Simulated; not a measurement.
# C2H4OS: a torsion, relaxed point by point, part 2 of 3

Wanted for C2H4OS: a torsion, relaxed point by point.

Gaussian bases. The steps go on from the part before.

## 13. Turn 60°, wB97M-V/def2-TZVPP

The input, input.yaml:

```yaml
crystal:
  periodic: [false, false, false]
  atoms:
    - { symbol: C, position_ang: [-1.346945, -0.90624444, 0.03841704] }
    - { symbol: S, position_ang: [-0.30862426, 0.34744862, 0.7968367] }
    - { symbol: C, position_ang: [1.00341821, 0.43224217, -0.36467751] }
    - { symbol: O, position_ang: [1.1114451, -0.20760195, -1.37269725] }
    - { symbol: H, position_ang: [-1.46898882, -1.74147893, 0.72599425] }
    - { symbol: H, position_ang: [-2.31835612, -0.47876551, -0.20443431] }
    - { symbol: H, position_ang: [-0.8448555, -1.23812015, -0.87182183] }
    - { symbol: H, position_ang: [1.75040815, 1.17874631, -0.03988983] }
basis:
  gaussian: { orbitals: def2-TZVPP }
hamiltonian:
  xc: { name: wB97M-V }
```

On the command line:

```console
$ dft run input.yaml --threads 4 --pin off --max-ram 10240MiB --backend cpu --events-out ev --progress --plain --runs-dir out
```

The log of the run, shortened:

```text
Warning: RAYON_NUM_THREADS=4 ignored (pool sized by the plan → 4); use --threads N
[...]
Functional definition: wB97M-V
[...]
  gx(w, u) = 1 - cx + cx01*u + cx10*w
  gss(w, u) = css00 + css04*u^4 + css10*w + css20*w^2 + css43*w^4*u^3
  gos(w, u) = cos00 + cos10*w + (cos20 + cos21*u)*w^2 + (cos60 + cos61*u)*w^6
[...]
      + integral(e_c_pw_mod_opposite_spin*gos(b97_w_opposite, b97_u_opposite)) + vv10(b, c)
1038 factors; their error is unknown
234 factors; integrals over basis functions are off by at most 9.0e-6 eV
[...]
mean field -15021.32565752 eV, -552.0235360935 hartree, gradient 6.8e-5 eV, S^2 0.000000; 0 other end points of the search recorded, 0 dependent functions left out
reference -15021.32569709 eV, -552.0235375477 hartree; 20, 20 occupied and 171, 171 virtual orbitals, 1038 factors
Total energy: -15021.32569709 eV, -552.0235375477 hartree
```

Wall time 5 s (4 threads of Arm Neoverse V1, shared host); peak memory 0.52 GiB.

## 14. Turn 80°, wB97M-V/def2-TZVPP

The input, input.yaml:

```yaml
crystal:
  periodic: [false, false, false]
  atoms:
    - { symbol: C, position_ang: [-1.34434497, -0.904066, 0.03296521] }
    - { symbol: S, position_ang: [-0.30840741, 0.3463128, 0.79995735] }
    - { symbol: C, position_ang: [1.00228932, 0.43307754, -0.36152023] }
    - { symbol: O, position_ang: [1.10813347, -0.211386, -1.36697014] }
    - { symbol: H, position_ang: [-1.74696639, -1.5429062, 0.81714978] }
    - { symbol: H, position_ang: [-2.15827527, -0.43573334, -0.51852731] }
    - { symbol: H, position_ang: [-0.72355055, -1.48372975, -0.65047334] }
    - { symbol: H, position_ang: [1.75182164, 1.17821492, -0.03858331] }
basis:
  gaussian: { orbitals: def2-TZVPP }
hamiltonian:
  xc: { name: wB97M-V }
```

On the command line:

```console
$ dft run input.yaml --threads 4 --pin off --max-ram 10240MiB --backend cpu --events-out ev --progress --plain --runs-dir out
```

The log of the run, shortened:

```text
Warning: RAYON_NUM_THREADS=4 ignored (pool sized by the plan → 4); use --threads N
[...]
[... 1 set-up line as earlier in the session ...]
[...]
  gx(w, u) = 1 - cx + cx01*u + cx10*w
  gss(w, u) = css00 + css04*u^4 + css10*w + css20*w^2 + css43*w^4*u^3
  gos(w, u) = cos00 + cos10*w + (cos20 + cos21*u)*w^2 + (cos60 + cos61*u)*w^6
[...]
      + integral(e_c_pw_mod_opposite_spin*gos(b97_w_opposite, b97_u_opposite)) + vv10(b, c)
1038 factors; their error is unknown
234 factors; integrals over basis functions are off by at most 9.1e-6 eV
[...]
mean field -15021.32730921 eV, -552.0235967922 hartree, gradient 8.6e-5 eV, S^2 0.000000; 0 other end points of the search recorded, 0 dependent functions left out
reference -15021.32734886 eV, -552.0235982493 hartree; 20, 20 occupied and 171, 171 virtual orbitals, 1038 factors
Total energy: -15021.32734886 eV, -552.0235982493 hartree
```

Run time: 5.1 s. Hardware: 4 threads of Arm Neoverse V1, shared host; peak memory 0.52 GiB.

## 15. Turn 100°, wB97M-V/def2-TZVPP

The input, input.yaml:

```yaml
crystal:
  periodic: [false, false, false]
  atoms:
    - { symbol: C, position_ang: [-1.33540013, -0.90266744, 0.02667548] }
    - { symbol: S, position_ang: [-0.3124588, 0.35090228, 0.80465532] }
    - { symbol: C, position_ang: [0.99687413, 0.43418647, -0.35594312] }
    - { symbol: O, position_ang: [1.08995127, -0.21489678, -1.36004522] }
    - { symbol: H, position_ang: [-2.00142901, -1.2969555, 0.79270403] }
    - { symbol: H, position_ang: [-1.91719282, -0.47177607, -0.78672968] }
    - { symbol: H, position_ang: [-0.69702612, -1.69470619, -0.36196796] }
    - { symbol: H, position_ang: [1.75424274, 1.17458466, -0.03929803] }
basis:
  gaussian: { orbitals: def2-TZVPP }
hamiltonian:
  xc: { name: wB97M-V }
```

On the command line:

```console
$ dft run input.yaml --threads 4 --pin off --max-ram 10240MiB --backend cpu --events-out ev --progress --plain --runs-dir out
```

The log of the run, shortened:

```text
Warning: RAYON_NUM_THREADS=4 ignored (pool sized by the plan → 4); use --threads N
[...]
[... 1 set-up line as earlier in the session ...]
[...]
  gx(w, u) = 1 - cx + cx01*u + cx10*w
  gss(w, u) = css00 + css04*u^4 + css10*w + css20*w^2 + css43*w^4*u^3
  gos(w, u) = cos00 + cos10*w + (cos20 + cos21*u)*w^2 + (cos60 + cos61*u)*w^6
[...]
      + integral(e_c_pw_mod_opposite_spin*gos(b97_w_opposite, b97_u_opposite)) + vv10(b, c)
1038 factors; their error is unknown
234 factors; integrals over basis functions are off by at most 9.9e-6 eV
[...]
mean field -15021.33414500 eV, -552.0238480029 hartree, gradient 8.1e-5 eV, S^2 0.000000; 0 other end points of the search recorded, 0 dependent functions left out
reference -15021.33418477 eV, -552.0238494643 hartree; 20, 20 occupied and 171, 171 virtual orbitals, 1038 factors
Total energy: -15021.33418477 eV, -552.0238494643 hartree
```

Wall time 5 s (4 threads of Arm Neoverse V1, shared host); peak memory 0.52 GiB.

## 16. Turn 0°, PBE-D4/def2-TZVPP

The input, input.yaml:

```yaml
crystal:
  periodic: [false, false, false]
  atoms:
    - { symbol: C, position_ang: [-1.32844228, -0.90461739, 0.02669908] }
    - { symbol: S, position_ang: [-0.31865587, 0.35967268, 0.80380199] }
    - { symbol: C, position_ang: [0.99388354, 0.43319478, -0.35257883] }
    - { symbol: O, position_ang: [1.08363373, -0.22706264, -1.34991919] }
    - { symbol: H, position_ang: [-0.77106731, -1.83702678, -0.04640087] }
    - { symbol: H, position_ang: [-2.20509931, -1.04177023, 0.65834291] }
    - { symbol: H, position_ang: [-1.63122123, -0.58237816, -0.96821937] }
    - { symbol: H, position_ang: [1.75008874, 1.17973774, -0.04744572] }
basis:
  gaussian: { orbitals: def2-TZVPP }
hamiltonian:
  xc: pbe
  dispersion: d4
```

On the command line:

```console
$ dft run input.yaml --threads 4 --pin off --max-ram 10240MiB --backend cpu --events-out ev --progress --plain --runs-dir out
```

The log of the run, shortened:

```text
Warning: RAYON_NUM_THREADS=4 ignored (pool sized by the plan → 4); use --threads N
[...]
Functional definition: PBE
[...]
1031 factors; their error is unknown
[...]
mean field -15014.11579692 eV, -551.7585786037 hartree, gradient 2.4e-5 eV, S^2 0.000000; 0 other end points of the search recorded, 0 dependent functions left out
reference -15014.11583103 eV, -551.7585798572 hartree; 20, 20 occupied and 171, 171 virtual orbitals, 1031 factors
Total energy: -15014.26305569 eV, -551.7639902638 hartree
```

It took 1.1 s on 4 threads of Arm Neoverse V1, shared host; peak memory 0.2 GiB.

## 17. Turn 20°, PBE-D4/def2-TZVPP

The input, input.yaml:

```yaml
crystal:
  periodic: [false, false, false]
  atoms:
    - { symbol: C, position_ang: [-1.332765, -0.90773663, 0.03175983] }
    - { symbol: S, position_ang: [-0.31653664, 0.35777102, 0.79915638] }
    - { symbol: C, position_ang: [0.99784414, 0.43303035, -0.35641831] }
    - { symbol: O, position_ang: [1.09518428, -0.22141377, -1.35660336] }
    - { symbol: H, position_ang: [-0.9496195, -1.90006365, 0.26492305] }
    - { symbol: H, position_ang: [-2.3411169, -0.79755623, 0.42793987] }
    - { symbol: H, position_ang: [-1.33190112, -0.76010207, -1.0471923] }
    - { symbol: H, position_ang: [1.74787206, 1.18378944, -0.04684537] }
basis:
  gaussian: { orbitals: def2-TZVPP }
hamiltonian:
  xc: pbe
  dispersion: d4
```

On the command line:

```console
$ dft run input.yaml --threads 4 --pin off --max-ram 10240MiB --backend cpu --events-out ev --progress --plain --runs-dir out
```

The log of the run, shortened:

```text
Warning: RAYON_NUM_THREADS=4 ignored (pool sized by the plan → 4); use --threads N
[...]
[... 1 set-up line as earlier in the session ...]
[...]
1031 factors; their error is unknown
[...]
mean field -15014.11687522 eV, -551.7586182305 hartree, gradient 4.2e-5 eV, S^2 0.000000; 0 other end points of the search recorded, 0 dependent functions left out
reference -15014.11690914 eV, -551.7586194768 hartree; 20, 20 occupied and 171, 171 virtual orbitals, 1031 factors
Total energy: -15014.26372432 eV, -551.7640148351 hartree
```

It took 1.1 s on 4 threads of Arm Neoverse V1, shared host; peak memory 0.2 GiB.

## 18. Turn 40°, PBE-D4/def2-TZVPP

The input, input.yaml:

```yaml
crystal:
  periodic: [false, false, false]
  atoms:
    - { symbol: C, position_ang: [-1.34232924, -0.90847501, 0.0384329] }
    - { symbol: S, position_ang: [-0.31218604, 0.35277566, 0.79532623] }
    - { symbol: C, position_ang: [1.00184917, 0.43309541, -0.36306586] }
    - { symbol: O, position_ang: [1.10598629, -0.20863339, -1.3704177] }
    - { symbol: H, position_ang: [-1.19383278, -1.86611472, 0.53517103] }
    - { symbol: H, position_ang: [-2.38326759, -0.60169162, 0.12452317] }
    - { symbol: H, position_ang: [-1.05480562, -0.99020528, -1.0102133] }
    - { symbol: H, position_ang: [1.74991409, 1.18029225, -0.0416541] }
basis:
  gaussian: { orbitals: def2-TZVPP }
hamiltonian:
  xc: pbe
  dispersion: d4
```

On the command line:

```console
$ dft run input.yaml --threads 4 --pin off --max-ram 10240MiB --backend cpu --events-out ev --progress --plain --runs-dir out
```

The log of the run, shortened:

```text
Warning: RAYON_NUM_THREADS=4 ignored (pool sized by the plan → 4); use --threads N
[...]
[... 1 set-up line as earlier in the session ...]
[...]
1031 factors; their error is unknown
[...]
mean field -15014.12303227 eV, -551.7588444979 hartree, gradient 4.0e-5 eV, S^2 0.000000; 0 other end points of the search recorded, 0 dependent functions left out
reference -15014.12306644 eV, -551.7588457534 hartree; 20, 20 occupied and 171, 171 virtual orbitals, 1031 factors
Total energy: -15014.26925034 eV, -551.7642179129 hartree
```

Run time: 1.1 s. Hardware: 4 threads of Arm Neoverse V1, shared host; peak memory 0.2 GiB.

## 19. Turn 60°, PBE-D4/def2-TZVPP

The input, input.yaml:

```yaml
crystal:
  periodic: [false, false, false]
  atoms:
    - { symbol: C, position_ang: [-1.346945, -0.90624444, 0.03841704] }
    - { symbol: S, position_ang: [-0.30862426, 0.34744862, 0.7968367] }
    - { symbol: C, position_ang: [1.00341821, 0.43224217, -0.36467751] }
    - { symbol: O, position_ang: [1.1114451, -0.20760195, -1.37269725] }
    - { symbol: H, position_ang: [-1.46898882, -1.74147893, 0.72599425] }
    - { symbol: H, position_ang: [-2.31835612, -0.47876551, -0.20443431] }
    - { symbol: H, position_ang: [-0.8448555, -1.23812015, -0.87182183] }
    - { symbol: H, position_ang: [1.75040815, 1.17874631, -0.03988983] }
basis:
  gaussian: { orbitals: def2-TZVPP }
hamiltonian:
  xc: pbe
  dispersion: d4
```

On the command line:

```console
$ dft run input.yaml --threads 4 --pin off --max-ram 10240MiB --backend cpu --events-out ev --progress --plain --runs-dir out
```

The log of the run, shortened:

```text
Warning: RAYON_NUM_THREADS=4 ignored (pool sized by the plan → 4); use --threads N
[...]
[... 1 set-up line as earlier in the session ...]
[...]
1031 factors; their error is unknown
[...]
mean field -15014.12727374 eV, -551.7590003691 hartree, gradient 3.0e-5 eV, S^2 0.000000; 0 other end points of the search recorded, 0 dependent functions left out
reference -15014.12730764 eV, -551.7590016147 hartree; 20, 20 occupied and 171, 171 virtual orbitals, 1031 factors
Total energy: -15014.27326744 eV, -551.7643655384 hartree
```

Wall time 1.1 s (4 threads of Arm Neoverse V1, shared host); peak memory 0.2 GiB.

## 20. Turn 80°, PBE-D4/def2-TZVPP

The input, input.yaml:

```yaml
crystal:
  periodic: [false, false, false]
  atoms:
    - { symbol: C, position_ang: [-1.34434497, -0.904066, 0.03296521] }
    - { symbol: S, position_ang: [-0.30840741, 0.3463128, 0.79995735] }
    - { symbol: C, position_ang: [1.00228932, 0.43307754, -0.36152023] }
    - { symbol: O, position_ang: [1.10813347, -0.211386, -1.36697014] }
    - { symbol: H, position_ang: [-1.74696639, -1.5429062, 0.81714978] }
    - { symbol: H, position_ang: [-2.15827527, -0.43573334, -0.51852731] }
    - { symbol: H, position_ang: [-0.72355055, -1.48372975, -0.65047334] }
    - { symbol: H, position_ang: [1.75182164, 1.17821492, -0.03858331] }
basis:
  gaussian: { orbitals: def2-TZVPP }
hamiltonian:
  xc: pbe
  dispersion: d4
```

On the command line:

```console
$ dft run input.yaml --threads 4 --pin off --max-ram 10240MiB --backend cpu --events-out ev --progress --plain --runs-dir out
```

The log of the run, shortened:

```text
Warning: RAYON_NUM_THREADS=4 ignored (pool sized by the plan → 4); use --threads N
[...]
[... 1 set-up line as earlier in the session ...]
[...]
1031 factors; their error is unknown
[...]
mean field -15014.12214964 eV, -551.7588120617 hartree, gradient 3.0e-5 eV, S^2 0.000000; 0 other end points of the search recorded, 0 dependent functions left out
reference -15014.12218381 eV, -551.7588133176 hartree; 20, 20 occupied and 171, 171 virtual orbitals, 1031 factors
Total energy: -15014.26842210 eV, -551.7641874756 hartree
```

Wall time 1.1 s (4 threads of Arm Neoverse V1, shared host); peak memory 0.2 GiB.

## 21. Turn 100°, PBE-D4/def2-TZVPP

The input, input.yaml:

```yaml
crystal:
  periodic: [false, false, false]
  atoms:
    - { symbol: C, position_ang: [-1.33540013, -0.90266744, 0.02667548] }
    - { symbol: S, position_ang: [-0.3124588, 0.35090228, 0.80465532] }
    - { symbol: C, position_ang: [0.99687413, 0.43418647, -0.35594312] }
    - { symbol: O, position_ang: [1.08995127, -0.21489678, -1.36004522] }
    - { symbol: H, position_ang: [-2.00142901, -1.2969555, 0.79270403] }
    - { symbol: H, position_ang: [-1.91719282, -0.47177607, -0.78672968] }
    - { symbol: H, position_ang: [-0.69702612, -1.69470619, -0.36196796] }
    - { symbol: H, position_ang: [1.75424274, 1.17458466, -0.03929803] }
basis:
  gaussian: { orbitals: def2-TZVPP }
hamiltonian:
  xc: pbe
  dispersion: d4
```

On the command line:

```console
$ dft run input.yaml --threads 4 --pin off --max-ram 10240MiB --backend cpu --events-out ev --progress --plain --runs-dir out
```

The log of the run, shortened:

```text
Warning: RAYON_NUM_THREADS=4 ignored (pool sized by the plan → 4); use --threads N
[...]
[... 1 set-up line as earlier in the session ...]
[...]
1031 factors; their error is unknown
[...]
mean field -15014.11664280 eV, -551.7586096892 hartree, gradient 3.6e-5 eV, S^2 0.000000; 0 other end points of the search recorded, 0 dependent functions left out
reference -15014.11667673 eV, -551.7586109362 hartree; 20, 20 occupied and 171, 171 virtual orbitals, 1031 factors
Total energy: -15014.26355112 eV, -551.7640084704 hartree
```

Wall time 1.1 s (4 threads of Arm Neoverse V1, shared host); peak memory 0.2 GiB.

## 22. Turn 0°, B2PLYP/def2-TZVPP

The input, input.yaml:

```yaml
crystal:
  periodic: [false, false, false]
  atoms:
    - { symbol: C, position_ang: [-1.32844228, -0.90461739, 0.02669908] }
    - { symbol: S, position_ang: [-0.31865587, 0.35967268, 0.80380199] }
    - { symbol: C, position_ang: [0.99388354, 0.43319478, -0.35257883] }
    - { symbol: O, position_ang: [1.08363373, -0.22706264, -1.34991919] }
    - { symbol: H, position_ang: [-0.77106731, -1.83702678, -0.04640087] }
    - { symbol: H, position_ang: [-2.20509931, -1.04177023, 0.65834291] }
    - { symbol: H, position_ang: [-1.63122123, -0.58237816, -0.96821937] }
    - { symbol: H, position_ang: [1.75008874, 1.17973774, -0.04744572] }
basis:
  gaussian: { orbitals: def2-TZVPP }
hamiltonian:
  xc: { name: B2PLYP }
```

On the command line:

```console
$ dft run input.yaml --threads 4 --pin off --max-ram 10240MiB --backend cpu --events-out ev --progress --plain --runs-dir out
```

The log of the run, shortened:

```text
Warning: RAYON_NUM_THREADS=4 ignored (pool sized by the plan → 4); use --threads N
[...]
Functional definition: B2PLYP
[...]
1138 factors; integrals over basis functions are off by at most 9.4e-4 eV
[...]
mean field -15010.21967996 eV, -551.6153989462 hartree, gradient 5.8e-6 eV, S^2 0.000000; 0 other end points of the search recorded, 0 dependent functions left out
8 core orbitals not correlated: weight in the atoms' cores, before any rotation towards them, 1.000 or more for the frozen orbitals, at most 0.000 for the correlated occupied ones
reference -15010.21982594 eV, -551.6154043107 hartree; 12, 12 occupied and 171, 171 virtual orbitals, 1138 factors
second order -24.75347501 eV of doubles, -0.00000000 eV of singles
Total energy: -15016.90326419 eV, -551.8610161363 hartree
```

Wall time 3 s (4 threads of Arm Neoverse V1, shared host); peak memory 0.4 GiB.

## 23. Turn 20°, B2PLYP/def2-TZVPP

The input, input.yaml:

```yaml
crystal:
  periodic: [false, false, false]
  atoms:
    - { symbol: C, position_ang: [-1.332765, -0.90773663, 0.03175983] }
    - { symbol: S, position_ang: [-0.31653664, 0.35777102, 0.79915638] }
    - { symbol: C, position_ang: [0.99784414, 0.43303035, -0.35641831] }
    - { symbol: O, position_ang: [1.09518428, -0.22141377, -1.35660336] }
    - { symbol: H, position_ang: [-0.9496195, -1.90006365, 0.26492305] }
    - { symbol: H, position_ang: [-2.3411169, -0.79755623, 0.42793987] }
    - { symbol: H, position_ang: [-1.33190112, -0.76010207, -1.0471923] }
    - { symbol: H, position_ang: [1.74787206, 1.18378944, -0.04684537] }
basis:
  gaussian: { orbitals: def2-TZVPP }
hamiltonian:
  xc: { name: B2PLYP }
```

On the command line:

```console
$ dft run input.yaml --threads 4 --pin off --max-ram 10240MiB --backend cpu --events-out ev --progress --plain --runs-dir out
```

The log of the run, shortened:

```text
Warning: RAYON_NUM_THREADS=4 ignored (pool sized by the plan → 4); use --threads N
[...]
[... 1 set-up line as earlier in the session ...]
[...]
1138 factors; integrals over basis functions are off by at most 1.1e-3 eV
[...]
mean field -15010.21334253 eV, -551.6151660500 hartree, gradient 2.7e-6 eV, S^2 0.000000; 0 other end points of the search recorded, 0 dependent functions left out
8 core orbitals not correlated: weight in the atoms' cores, before any rotation towards them, 1.000 or more for the frozen orbitals, at most 0.000 for the correlated occupied ones
reference -15010.21348799 eV, -551.6151713954 hartree; 12, 12 occupied and 171, 171 virtual orbitals, 1138 factors
second order -24.76451340 eV of doubles, -0.00000000 eV of singles
Total energy: -15016.89990661 eV, -551.8608927475 hartree
```

Wall time 3 s (4 threads of Arm Neoverse V1, shared host); peak memory 0.4 GiB.

## 24. Turn 40°, B2PLYP/def2-TZVPP

The input, input.yaml:

```yaml
crystal:
  periodic: [false, false, false]
  atoms:
    - { symbol: C, position_ang: [-1.34232924, -0.90847501, 0.0384329] }
    - { symbol: S, position_ang: [-0.31218604, 0.35277566, 0.79532623] }
    - { symbol: C, position_ang: [1.00184917, 0.43309541, -0.36306586] }
    - { symbol: O, position_ang: [1.10598629, -0.20863339, -1.3704177] }
    - { symbol: H, position_ang: [-1.19383278, -1.86611472, 0.53517103] }
    - { symbol: H, position_ang: [-2.38326759, -0.60169162, 0.12452317] }
    - { symbol: H, position_ang: [-1.05480562, -0.99020528, -1.0102133] }
    - { symbol: H, position_ang: [1.74991409, 1.18029225, -0.0416541] }
basis:
  gaussian: { orbitals: def2-TZVPP }
hamiltonian:
  xc: { name: B2PLYP }
```

On the command line:

```console
$ dft run input.yaml --threads 4 --pin off --max-ram 10240MiB --backend cpu --events-out ev --progress --plain --runs-dir out
```

The log of the run, shortened:

```text
Warning: RAYON_NUM_THREADS=4 ignored (pool sized by the plan → 4); use --threads N
[...]
[... 1 set-up line as earlier in the session ...]
[...]
1138 factors; integrals over basis functions are off by at most 1.1e-3 eV
[...]
mean field -15010.20371848 eV, -551.6148123726 hartree, gradient 2.4e-6 eV, S^2 0.000000; 0 other end points of the search recorded, 0 dependent functions left out
8 core orbitals not correlated: weight in the atoms' cores, before any rotation towards them, 1.000 or more for the frozen orbitals, at most 0.000 for the correlated occupied ones
reference -15010.20386513 eV, -551.6148177618 hartree; 12, 12 occupied and 171, 171 virtual orbitals, 1138 factors
second order -24.78755365 eV of doubles, -0.00000000 eV of singles
Total energy: -15016.89650461 eV, -551.8607677264 hartree
```

Run time: 3 s. Hardware: 4 threads of Arm Neoverse V1, shared host; peak memory 0.4 GiB.

## 25. Turn 60°, B2PLYP/def2-TZVPP

The input, input.yaml:

```yaml
crystal:
  periodic: [false, false, false]
  atoms:
    - { symbol: C, position_ang: [-1.346945, -0.90624444, 0.03841704] }
    - { symbol: S, position_ang: [-0.30862426, 0.34744862, 0.7968367] }
    - { symbol: C, position_ang: [1.00341821, 0.43224217, -0.36467751] }
    - { symbol: O, position_ang: [1.1114451, -0.20760195, -1.37269725] }
    - { symbol: H, position_ang: [-1.46898882, -1.74147893, 0.72599425] }
    - { symbol: H, position_ang: [-2.31835612, -0.47876551, -0.20443431] }
    - { symbol: H, position_ang: [-0.8448555, -1.23812015, -0.87182183] }
    - { symbol: H, position_ang: [1.75040815, 1.17874631, -0.03988983] }
basis:
  gaussian: { orbitals: def2-TZVPP }
hamiltonian:
  xc: { name: B2PLYP }
```

On the command line:

```console
$ dft run input.yaml --threads 4 --pin off --max-ram 10240MiB --backend cpu --events-out ev --progress --plain --runs-dir out
```

The log of the run, shortened:

```text
Warning: RAYON_NUM_THREADS=4 ignored (pool sized by the plan → 4); use --threads N
[...]
[... 1 set-up line as earlier in the session ...]
[...]
1137 factors; integrals over basis functions are off by at most 9.6e-4 eV
[...]
mean field -15010.20068298 eV, -551.6147008202 hartree, gradient 4.1e-6 eV, S^2 0.000000; 0 other end points of the search recorded, 0 dependent functions left out
8 core orbitals not correlated: weight in the atoms' cores, before any rotation towards them, 1.000 or more for the frozen orbitals, at most 0.000 for the correlated occupied ones
reference -15010.20082872 eV, -551.6147061758 hartree; 12, 12 occupied and 171, 171 virtual orbitals, 1137 factors
second order -24.79880690 eV of doubles, -0.00000000 eV of singles
Total energy: -15016.89650658 eV, -551.8607677988 hartree
```

It took 3 s on 4 threads of Arm Neoverse V1, shared host; peak memory 0.4 GiB.

(Part 2 of 3 ends here.)
